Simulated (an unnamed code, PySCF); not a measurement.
System: AlH$_{3}$ (charge 0, singlet). 
Coordinates optimised at B3LYP-D3(BJ)/def2-TZVP (unnamed code):
```xyz
4

Al     0.0000     0.0000     0.0000
H      0.6795    -0.4285     1.3607
H     -0.3300     1.5209    -0.2737
H     -0.3495    -1.0923    -1.0870
```


Quantity: enthalpy of formation at 298 K (from the atomisation energy, B3LYP-D3(BJ)/def2-TZVP harmonic zero-point and thermal terms from the unnamed code, and the atoms' enthalpies of formation in the G2/97 table; no spin-orbit terms, and no core term in the frozen-core levels), in kJ/mol. Cores are frozen in the correlated levels unless marked. Open shells are spin-unrestricted. No spin-orbit coupling. No relativistic terms. The coupled-cluster limit lacks core correlation, which all-electron functionals hold. CBS marks a two-point X^-3 extrapolation of the correlation energy; Hartree-Fock from the larger set (for Q and 5 zeta extrapolated as (X+1)exp(-9√X)).

| level | program | enthalpy of formation at 298 K (kJ/mol) |
|---|---|---|
| HF/aug-cc-pV(Q+d)Z | unnamed code | 311.9 |
| revPBE/def2-TZVPD | unnamed code | 174.3 |
| TPSS-D3(BJ)/def2-TZVPD | PySCF + dftd3 | 91.1 |
| PBE0/def2-TZVPD | unnamed code | 159.5 |
| PBE0/def2-QZVPP | unnamed code | 158.4 |
| TPSSh-D4/def2-TZVPD | PySCF + dftd4 | 91.5 |
| CAM-B3LYP-D4/def2-TZVPD | unnamed code + dftd4 | 119.2 |
| CAM-B3LYP/def2-TZVPD | unnamed code | 121.5 |
| wB97X-V/def2-TZVPD | unnamed code | 117.5 |
| B2GP-PLYP-D3(BJ)/def2-TZVPD | unnamed code + dftd3 | 141.0 |
| B2GP-PLYP/def2-TZVPD | unnamed code | 143.2 |
| B2PLYP-D4/def2-TZVPD | unnamed code + dftd4 | 139.4 |
| MP2/6-31G | unnamed code | 325.3 |
| RI-MP2/CBS(def2-TZVPPD,def2-QZVPPD) | unnamed code | 143.1 |
| SCS-MP2/aug-cc-pV(T+d)Z | unnamed code | 131.9 |
| CCSD/STO-3G | unnamed code | -254.3 |
| CCSD/aug-cc-pV(D+d)Z | unnamed code | 170.3 |
| CCSD/cc-pV(5+d)Z | unnamed code | 126.3 |
| CCSD(T)/def2-TZVPP | unnamed code | 137.8 |
| CCSD(T)/CBS(aug-cc-pV(T+d)Z,aug-cc-pV(Q+d)Z) | unnamed code | 121.5 |
| CCSD(T)/CBS(cc-pV(Q+d)Z,cc-pV(5+d)Z) | unnamed code | 123.0 |
